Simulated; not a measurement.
Born–Oppenheimer molecular dynamics of CHO$_{3}$ (5 atoms, charge 0, multiplicity 2). It starts from a relaxed structure.

Level of theory: UKS revPBE/STO-3G.

* ensemble: NVE (velocity Verlet)
* time step: 0.5 fs
* steps asked: 266
* starting velocities drawn for: 500 K
* seed: 133938

Frames 2.5 fs apart, positions in Å, forces in eV/Å.

Velocities at 75.0 fs (Å/ps):

```
O 1.09 -0.91 1.00
C -5.48 -5.24 -0.03
O 0.77 0.37 -0.11
O 1.28 5.47 -2.08
H 15.58 -15.85 19.33
```

```xyz
5
Properties=species:S:1:pos:R:3:forces:R:3 time_fs=75.0 energy_less_start_eV=0.080 T=294
O 0.824 -1.225 0.833 -0.77 0.87 -0.73
C 0.054 -0.334 0.146 -0.50 -2.38 0.75
O -1.179 -0.775 -0.221 1.40 0.61 0.37
O 0.561 0.963 -0.125 -0.96 0.74 -0.60
H -0.315 1.342 -0.591 0.84 0.16 0.21
5
Properties=species:S:1:pos:R:3:forces:R:3 time_fs=77.5 energy_less_start_eV=0.097 T=254
O 0.825 -1.226 0.834 -0.62 0.58 -0.55
C 0.040 -0.352 0.147 0.50 -0.75 0.53
O -1.174 -0.773 -0.221 0.73 0.31 0.21
O 0.564 0.976 -0.130 0.97 -1.47 0.91
H -0.276 1.321 -0.550 -1.57 1.33 -1.10
5
Properties=species:S:1:pos:R:3:forces:R:3 time_fs=80.0 energy_less_start_eV=0.059 T=348
O 0.824 -1.224 0.833 -0.25 0.11 -0.20
C 0.028 -0.373 0.152 1.29 1.07 0.17
O -1.167 -0.770 -0.220 -0.31 -0.13 -0.07
O 0.568 0.985 -0.133 -0.90 -1.36 0.22
H -0.306 1.365 -0.562 0.17 0.31 -0.12
5
Properties=species:S:1:pos:R:3:forces:R:3 time_fs=82.5 energy_less_start_eV=0.153 T=110
O 0.822 -1.223 0.831 0.11 -0.31 0.12
C 0.022 -0.390 0.157 1.69 2.42 -0.17
O -1.162 -0.767 -0.219 -1.16 -0.50 -0.30
O 0.570 0.989 -0.135 -2.24 -0.82 -0.39
H -0.329 1.429 -0.583 1.60 -0.79 0.73
5
Properties=species:S:1:pos:R:3:forces:R:3 time_fs=85.0 energy_less_start_eV=0.118 T=197
O 0.821 -1.222 0.830 0.28 -0.45 0.25
C 0.025 -0.394 0.161 1.48 2.93 -0.44
O -1.160 -0.766 -0.219 -1.30 -0.60 -0.32
O 0.564 0.990 -0.138 -0.48 -1.54 0.45
H -0.272 1.454 -0.567 0.02 -0.34 0.05
5
Properties=species:S:1:pos:R:3:forces:R:3 time_fs=87.5 energy_less_start_eV=0.129 T=173
O 0.820 -1.223 0.830 0.16 -0.23 0.12
C 0.035 -0.385 0.163 0.72 2.36 -0.55
O -1.163 -0.768 -0.220 -0.68 -0.39 -0.12
O 0.557 0.984 -0.139 1.73 -2.32 1.45
H -0.218 1.462 -0.551 -1.93 0.58 -0.89
5
Properties=species:S:1:pos:R:3:forces:R:3 time_fs=90.0 energy_less_start_eV=0.045 T=386
O 0.820 -1.224 0.830 -0.15 0.22 -0.19
C 0.049 -0.364 0.163 -0.30 0.65 -0.37
O -1.169 -0.771 -0.222 0.26 -0.01 0.16
O 0.555 0.971 -0.135 -0.03 -0.06 0.13
H -0.254 1.490 -0.576 0.22 -0.80 0.27
5
Properties=species:S:1:pos:R:3:forces:R:3 time_fs=92.5 energy_less_start_eV=0.093 T=265
O 0.819 -1.225 0.829 -0.45 0.67 -0.48
C 0.061 -0.339 0.161 -1.15 -1.44 0.02
O -1.173 -0.773 -0.223 1.07 0.38 0.38
O 0.553 0.957 -0.131 -0.66 1.59 -0.65
H -0.285 1.478 -0.589 1.19 -1.19 0.73
5
Properties=species:S:1:pos:R:3:forces:R:3 time_fs=95.0 energy_less_start_eV=0.098 T=248
O 0.817 -1.224 0.827 -0.58 0.85 -0.59
C 0.067 -0.322 0.159 -1.49 -2.97 0.40
O -1.174 -0.775 -0.223 1.47 0.62 0.48
O 0.549 0.949 -0.128 1.16 1.22 0.08
H -0.259 1.403 -0.566 -0.56 0.27 -0.37
5
Properties=species:S:1:pos:R:3:forces:R:3 time_fs=97.5 energy_less_start_eV=0.132 T=164
O 0.813 -1.219 0.822 -0.40 0.58 -0.39
C 0.066 -0.320 0.159 -1.31 -3.22 0.54
O -1.169 -0.774 -0.221 1.29 0.62 0.40
O 0.550 0.945 -0.126 1.73 0.98 0.37
H -0.263 1.341 -0.564 -1.30 1.04 -0.91
5
Properties=species:S:1:pos:R:3:forces:R:3 time_fs=100.0 energy_less_start_eV=0.076 T=306
O 0.807 -1.212 0.817 0.13 -0.14 0.13
C 0.059 -0.332 0.161 -0.76 -1.85 0.25
O -1.160 -0.771 -0.217 0.47 0.32 0.14
O 0.556 0.946 -0.123 -1.06 1.72 -0.97
H -0.325 1.331 -0.604 1.23 -0.05 0.45
5
Properties=species:S:1:pos:R:3:forces:R:3 time_fs=102.5 energy_less_start_eV=0.076 T=307
O 0.802 -1.206 0.811 0.83 -1.04 0.79
C 0.048 -0.354 0.164 0.14 0.49 -0.23
O -1.149 -0.767 -0.213 -0.80 -0.18 -0.24
O 0.558 0.952 -0.122 -1.59 0.87 -0.92
H -0.326 1.323 -0.625 1.42 -0.13 0.61
```

Of the whole run (133 fs, mean temperature of the second half 247 K): The conserved energy stayed within 0.39 meV per atom of its start (net change 0.11 meV per atom), so the integration is sound. The temperature averaged 0.49 of the 500 K drawn at the start: a run that starts near a minimum puts about half its kinetic energy into the potential. A run of 0.13 ps of so small a system gives no equilibrium averages. Limits of this set-up: minimal basis.

Run time: 3.7 min on 1 thread of Arm Neoverse V2, on a shared host, peak memory 0.087 GiB.
